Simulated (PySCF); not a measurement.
**H2O: NMR shifts at several levels of theory**

How much do the NMR shifts of H2O (`O`) depend on the level of theory, and what does each level cost?

Programs: PySCF 2.14.0, with density-fitted response routines of our own. Each step states its level of theory. These are calculated values for one molecule in the gas phase, unless marked as measured. Atoms count from 0, in the outputs and in this text.

### 1 Starting geometry

3 atoms, charge 0, multiplicity 1; geometry from: GFN2-xTB.

Bonds of the start (Å): O0–H1 0.96, O0–H2 0.96.

### 2 Shielding tensors: wB97X-D/pcSseg-2

The job: settings as JSON, then the geometry in Å.

```
{"job": {"kind": "nmr", "xc": "wB97X-D", "basis": "pcSseg-2", "pop": false}, "charge": 0, "multiplicity": 1}
O      0.004291     0.378521    -0.002555
H     -0.768585    -0.189524    -0.011120
H      0.775774    -0.191535     0.001121
```

With the program's defaults for keys left out, this is: GIAO wB97X-D/pcSseg-2 NMR shielding, non-relativistic, gas phase.

Run with:

```sh
$ OMP_NUM_THREADS=1 python probes_run.py task.json out
```

One launch serves the whole session: the jobs run in the order shown.

The program printed:

```text
coarse grid: 2328 points
cycle   1  E = -76.3747549793  dE = -6.016e-02  |g| = 6.446e-01  |ddm| = 9.343e-01
cycle   2  E = -76.3636393908  dE =  1.112e-02  |g| = 7.239e-01  |ddm| = 5.146e-01
cycle   3  E = -76.4475922247  dE = -8.395e-02  |g| = 2.755e-02  |ddm| = 2.528e-01
cycle   4  E = -76.4477098536  dE = -1.176e-04  |g| = 5.625e-03  |ddm| = 1.472e-02
cycle   5  E = -76.4477173621  dE = -7.508e-06  |g| = 1.132e-03  |ddm| = 7.030e-03
final grid: 21952 points
cycle   6  E = -76.4419837672  dE = -2.023e-05  |g| = 2.894e-03  |ddm| = 8.806e-03
cycle   7  E = -76.4419836998  dE =  6.734e-08  |g| = 2.868e-03  |ddm| = 1.850e-03
cycle   8  E = -76.4419849521  dE = -1.252e-06  |g| = 2.174e-04  |ddm| = 1.042e-03
cycle   9  E = -76.4419849611  dE = -9.082e-09  |g| = 2.725e-05  |ddm| = 1.671e-04
cycle  10  E = -76.4419849614  dE = -2.585e-10  |g| = 4.613e-06  |ddm| = 5.494e-05
converged SCF energy = -76.4419849614

GIAO shielding tensors (ppm)
atom      isotropic    diamagn.    paramagn.     s11        s22        s33       span
  0 O      328.286     382.890     -54.604    300.793    321.658    362.408     61.616
  1 H       30.797      30.816      -0.019     23.541     24.875     43.975     20.434
  2 H       30.796      30.811      -0.016     23.540     24.874     43.972     20.432
```

It took 0.6 s on 1 thread, shared host.

The references, computed at this level on geometries of the same kind, shield at (ppm): 17O H2O 328.3. Their shielding less the atom's gives the shift. The references are single molecules in the gas phase, so shifts against H2O, NH3, PH3, H3PO4 or CFCl3 are not on the usual liquid scales and can be off by tens of ppm. This molecule is itself the reference for 17O, where its shift is zero by definition. Atoms listed in one row are averaged.

| atoms | environment | σ (ppm) | δ (ppm) |
| --- | --- | --- | --- |
| H1, H2 | hydrogen on an oxygen | 30.80 | – |
| O0 | oxygen bonded to 2 H | 328.3 | 0.0 |

### 3 NMR shieldings: LC-wPBE/pcSseg-2

The job: settings as JSON, then the geometry in Å.

```
{"job": {"kind": "nmr", "xc": "LC-wPBE", "basis": "pcSseg-2", "pop": false}, "charge": 0, "multiplicity": 1}
O      0.004291     0.378521    -0.002555
H     -0.768585    -0.189524    -0.011120
H      0.775774    -0.191535     0.001121
```

With the program's defaults for keys left out, this is: GIAO LC-wPBE/pcSseg-2 NMR shielding, non-relativistic, gas phase.

The program printed:

```text
coarse grid: 2328 points
cycle   1  E = -76.3641592564  dE = -8.509e-02  |g| = 6.214e-01  |ddm| = 9.291e-01
cycle   2  E = -76.3683266262  dE = -4.167e-03  |g| = 6.386e-01  |ddm| = 4.707e-01
cycle   3  E = -76.4315449762  dE = -6.322e-02  |g| = 3.066e-02  |ddm| = 2.155e-01
cycle   4  E = -76.4316811896  dE = -1.362e-04  |g| = 5.792e-03  |ddm| = 1.518e-02
cycle   5  E = -76.4316919951  dE = -1.081e-05  |g| = 8.807e-04  |ddm| = 8.303e-03
cycle   6  E = -76.4316923578  dE = -3.627e-07  |g| = 9.215e-05  |ddm| = 2.041e-03
final grid: 21952 points
cycle   7  E = -76.4252807319  dE = -3.305e-05  |g| = 1.892e-03  |ddm| = 8.238e-03
cycle   8  E = -76.4252810312  dE = -2.993e-07  |g| = 9.306e-04  |ddm| = 1.094e-03
cycle   9  E = -76.4252811332  dE = -1.019e-07  |g| = 4.683e-04  |ddm| = 4.237e-04
cycle  10  E = -76.4252811697  dE = -3.657e-08  |g| = 4.129e-05  |ddm| = 1.901e-04
cycle  11  E = -76.4252811704  dE = -6.549e-10  |g| = 7.566e-06  |ddm| = 3.981e-05
converged SCF energy = -76.4252811704

GIAO shielding tensors (ppm)
atom      isotropic    diamagn.    paramagn.     s11        s22        s33       span
  0 O      333.950     382.586     -48.636    307.631    326.844    367.376     59.745
  1 H       30.695      30.864      -0.169     23.358     24.638     44.089     20.731
  2 H       30.694      30.860      -0.166     23.357     24.638     44.087     20.730
```

It took 0.8 s on 1 thread, shared host.

In short: σ O0 334.0, H1 30.69 ppm (means over like atoms).

### 4 NMR shieldings: HSE06/pcSseg-2

The job: settings as JSON, then the geometry in Å.

```
{"job": {"kind": "nmr", "xc": "HSE06", "basis": "pcSseg-2", "pop": false}, "charge": 0, "multiplicity": 1}
O      0.004291     0.378521    -0.002555
H     -0.768585    -0.189524    -0.011120
H      0.775774    -0.191535     0.001121
```

Method: GIAO HSE06/pcSseg-2 NMR shielding, non-relativistic, gas phase.

The program printed:

```text
coarse grid: 2328 points
cycle   1  E = -76.3105812615  dE =  9.757e-03  |g| = 6.887e-01  |ddm| = 9.343e-01
cycle   2  E = -76.1776328996  dE =  1.329e-01  |g| = 1.093e+00  |ddm| = 7.600e-01
cycle   3  E = -76.3940484497  dE = -2.164e-01  |g| = 3.378e-02  |ddm| = 4.920e-01
cycle   4  E = -76.3942537052  dE = -2.053e-04  |g| = 6.300e-03  |ddm| = 1.466e-02
cycle   5  E = -76.3942589003  dE = -5.195e-06  |g| = 7.509e-04  |ddm| = 2.687e-03
final grid: 21952 points
cycle   6  E = -76.3884902538  dE = -3.002e-05  |g| = 1.740e-03  |ddm| = 8.384e-03
cycle   7  E = -76.3884900833  dE =  1.705e-07  |g| = 1.673e-03  |ddm| = 1.109e-03
cycle   8  E = -76.3884905323  dE = -4.489e-07  |g| = 5.088e-04  |ddm| = 7.953e-04
cycle   9  E = -76.3884905507  dE = -1.843e-08  |g| = 3.135e-05  |ddm| = 2.091e-04
cycle  10  E = -76.3884905508  dE = -1.468e-10  |g| = 3.444e-06  |ddm| = 1.355e-05
converged SCF energy = -76.3884905508

GIAO shielding tensors (ppm)
atom      isotropic    diamagn.    paramagn.     s11        s22        s33       span
  0 O      329.033     383.046     -54.013    301.770    323.768    361.561     59.791
  1 H       30.777      30.817      -0.040     23.503     24.824     44.003     20.500
  2 H       30.775      30.812      -0.036     23.502     24.823     44.001     20.499
```

It took 0.9 s on 1 thread, shared host.

This run: σ O0 329.0, H1 30.78 ppm (means over like atoms).

### 5 Shielding tensors: revPBE/pcSseg-2

The job: settings as JSON, then the geometry in Å.

```
{"job": {"kind": "nmr", "xc": "revPBE", "basis": "pcSseg-2", "pop": false}, "charge": 0, "multiplicity": 1}
O      0.004291     0.378521    -0.002555
H     -0.768585    -0.189524    -0.011120
H      0.775774    -0.191535     0.001121
```

With the program's defaults for keys left out, this is: GIAO revPBE/pcSseg-2 NMR shielding, non-relativistic, gas phase.

The program printed:

```text
coarse grid: 2328 points
cycle   1  E = -76.3405246869  dE =  5.705e-02  |g| = 7.724e-01  |ddm| = 9.391e-01
cycle   2  E = -75.9874211935  dE =  3.531e-01  |g| = 1.545e+00  |ddm| = 1.071e+00
cycle   3  E = -76.4460401156  dE = -4.586e-01  |g| = 5.095e-02  |ddm| = 7.925e-01
cycle   4  E = -76.4465583125  dE = -5.182e-04  |g| = 1.022e-02  |ddm| = 2.582e-02
cycle   5  E = -76.4465734504  dE = -1.514e-05  |g| = 1.469e-03  |ddm| = 4.478e-03
cycle   6  E = -76.4465738644  dE = -4.140e-07  |g| = 5.672e-05  |ddm| = 8.660e-04
final grid: 21952 points
cycle   7  E = -76.4416360548  dE = -4.198e-05  |g| = 3.164e-03  |ddm| = 9.468e-03
cycle   8  E = -76.4416331109  dE =  2.944e-06  |g| = 5.159e-03  |ddm| = 3.393e-03
cycle   9  E = -76.4416375092  dE = -4.398e-06  |g| = 5.495e-04  |ddm| = 2.216e-03
cycle  10  E = -76.4416375592  dE = -5.004e-08  |g| = 2.464e-05  |ddm| = 2.165e-04
cycle  11  E = -76.4416375593  dE = -7.617e-11  |g| = 7.587e-06  |ddm| = 1.406e-05
converged SCF energy = -76.4416375593

GIAO shielding tensors (ppm)
atom      isotropic    diamagn.    paramagn.     s11        s22        s33       span
  0 O      327.930     382.718     -54.788    299.253    326.631    357.907     58.654
  1 H       31.176      31.108       0.068     24.046     25.456     44.026     19.980
  2 H       31.175      31.103       0.071     24.045     25.455     44.024     19.979
```

It took 0.7 s on 1 thread, shared host.

In short: σ O0 327.9, H1 31.18 ppm (means over like atoms).

### 6 Nuclear shieldings: OLYP/pcSseg-2

The job: settings as JSON, then the geometry in Å.

```
{"job": {"kind": "nmr", "xc": "OLYP", "basis": "pcSseg-2", "pop": false}, "charge": 0, "multiplicity": 1}
O      0.004291     0.378521    -0.002555
H     -0.768585    -0.189524    -0.011120
H      0.775774    -0.191535     0.001121
```

With the program's defaults for keys left out, this is: GIAO OLYP/pcSseg-2 NMR shielding, non-relativistic, gas phase.

The program printed:

```text
coarse grid: 2328 points
cycle   1  E = -76.3367717501  dE =  5.631e-02  |g| = 7.735e-01  |ddm| = 9.347e-01
cycle   2  E = -75.9567868985  dE =  3.800e-01  |g| = 1.567e+00  |ddm| = 1.143e+00
cycle   3  E = -76.4449777519  dE = -4.882e-01  |g| = 4.639e-02  |ddm| = 8.561e-01
cycle   4  E = -76.4453840337  dE = -4.063e-04  |g| = 1.004e-02  |ddm| = 2.474e-02
cycle   5  E = -76.4453982652  dE = -1.423e-05  |g| = 1.511e-03  |ddm| = 4.235e-03
cycle   6  E = -76.4453986553  dE = -3.901e-07  |g| = 1.230e-04  |ddm| = 1.063e-03
final grid: 21952 points
cycle   7  E = -76.4429423852  dE = -4.668e-05  |g| = 6.184e-03  |ddm| = 1.104e-02
cycle   8  E = -76.4429258540  dE =  1.653e-05  |g| = 1.153e-02  |ddm| = 7.407e-03
cycle   9  E = -76.4429488703  dE = -2.302e-05  |g| = 2.582e-04  |ddm| = 4.763e-03
cycle  10  E = -76.4429488817  dE = -1.143e-08  |g| = 9.013e-06  |ddm| = 1.690e-04
cycle  11  E = -76.4429488817  dE = -1.674e-11  |g| = 1.672e-06  |ddm| = 8.934e-06
converged SCF energy = -76.4429488817

GIAO shielding tensors (ppm)
atom      isotropic    diamagn.    paramagn.     s11        s22        s33       span
  0 O      330.329     383.330     -53.001    301.961    331.375    357.650     55.689
  1 H       31.064      31.038       0.026     23.889     25.279     44.022     20.133
  2 H       31.063      31.033       0.030     23.888     25.279     44.020     20.132
```

Wall time 0.7 s (1 thread, shared host).

In short: σ O0 330.3, H1 31.06 ppm (means over like atoms).

### 7 Shielding tensors: HCTH407/pcSseg-2

The job: settings as JSON, then the geometry in Å.

```
{"job": {"kind": "nmr", "xc": "HCTH407", "basis": "pcSseg-2", "pop": false}, "charge": 0, "multiplicity": 1}
O      0.004291     0.378521    -0.002555
H     -0.768585    -0.189524    -0.011120
H      0.775774    -0.191535     0.001121
```

With the program's defaults for keys left out, this is: GIAO HCTH407/pcSseg-2 NMR shielding, non-relativistic, gas phase.

The program printed:

```text
coarse grid: 2328 points
cycle   1  E = -76.3425465851  dE =  6.208e-02  |g| = 8.077e-01  |ddm| = 9.387e-01
cycle   2  E = -75.9554608967  dE =  3.871e-01  |g| = 1.597e+00  |ddm| = 1.124e+00
cycle   3  E = -76.4594600289  dE = -5.040e-01  |g| = 5.051e-02  |ddm| = 8.317e-01
cycle   4  E = -76.4599933295  dE = -5.333e-04  |g| = 1.054e-02  |ddm| = 3.021e-02
cycle   5  E = -76.4600090220  dE = -1.569e-05  |g| = 1.830e-03  |ddm| = 4.292e-03
cycle   6  E = -76.4600096286  dE = -6.065e-07  |g| = 1.567e-04  |ddm| = 1.193e-03
final grid: 21952 points
cycle   7  E = -76.4567803770  dE = -4.725e-05  |g| = 1.697e-03  |ddm| = 1.153e-02
cycle   8  E = -76.4567803672  dE =  9.852e-09  |g| = 1.572e-03  |ddm| = 1.259e-03
cycle   9  E = -76.4567806760  dE = -3.088e-07  |g| = 8.098e-04  |ddm| = 9.307e-04
cycle  10  E = -76.4567807898  dE = -1.137e-07  |g| = 1.270e-05  |ddm| = 3.423e-04
cycle  11  E = -76.4567807898  dE = -1.739e-11  |g| = 2.764e-06  |ddm| = 5.803e-06
converged SCF energy = -76.4567807898

GIAO shielding tensors (ppm)
atom      isotropic    diamagn.    paramagn.     s11        s22        s33       span
  0 O      329.285     383.658     -54.372    300.771    328.192    358.893     58.122
  1 H       30.938      30.980      -0.042     23.753     25.130     43.931     20.179
  2 H       30.937      30.975      -0.038     23.752     25.130     43.929     20.177
```

Wall time 0.7 s (1 thread, shared host).

Key values: σ O0 329.3, H1 30.94 ppm (means over like atoms).

(Part 1 of 2 ends here.)
